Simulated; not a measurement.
# Ligand exchange: C4H9F + H2S → C4H10S + HF

Species: C4H9F (1-fluorobutane) `CCCCF`, singlet; H2S (hydrogen sulfide) `S`, singlet; C4H10S (1-butanethiol) `CCCCS`, singlet; HF (hydrogen fluoride), singlet. The partners trade F for SH: C–F and H–SH bonds give way to C–SH and H–F.

Shapes, held fixed at every level: PBE0-D4/def2-TZVP. Flexible molecules stand in one conformer, not always the lowest. Programs: an electronic-structure code. Electronic energies: no zero-point or thermal term.

```tsv
level	kind	ΔE (kJ/mol)	less CCSD(T)/CBS estimate
HF/def2-TZVPP	Hartree–Fock	-9.6	+28.4
B3LYP-D4/def2-TZVPP	global hybrid	-23.8	+14.2
PBE0-D4/def2-TZVPP	global hybrid	-32.0	+6.0
wB97X-V/def2-TZVPP	range-separated hybrid	-22.7	+15.3
B2PLYP/def2-TZVPP	double hybrid	-25.5	+12.5
MP2/def2-TZVPP	perturbation theory	-44.6	-6.6
CCSD(T)/def2-TZVPP	coupled cluster or CI	-32.0	+6.0
CCSD(T)/CBS estimate	coupled cluster or CI	-38.0	0.0
```

The highest level, CCSD(T)/CBS estimate, gives ΔE = -38.0 kJ/mol; the levels span -44.6 to -9.6. The column of differences is taken from that level and isn't an error. No measured value is set beside it here. The CBS estimate extrapolates MP2 from def2-TZVPP and def2-QZVPP and adds CCSD(T) − MP2 in the triple-zeta set, cores frozen.

Timing: 23 of the runs behind this (inputs of 2 to 15 atoms) took 0.15 s to 18 min of wall time each (median 3.2 s), on 2 to 4 threads of Arm Neoverse V1 (where recorded). Some hosts were shared, so the times are rough. The program was a development build.
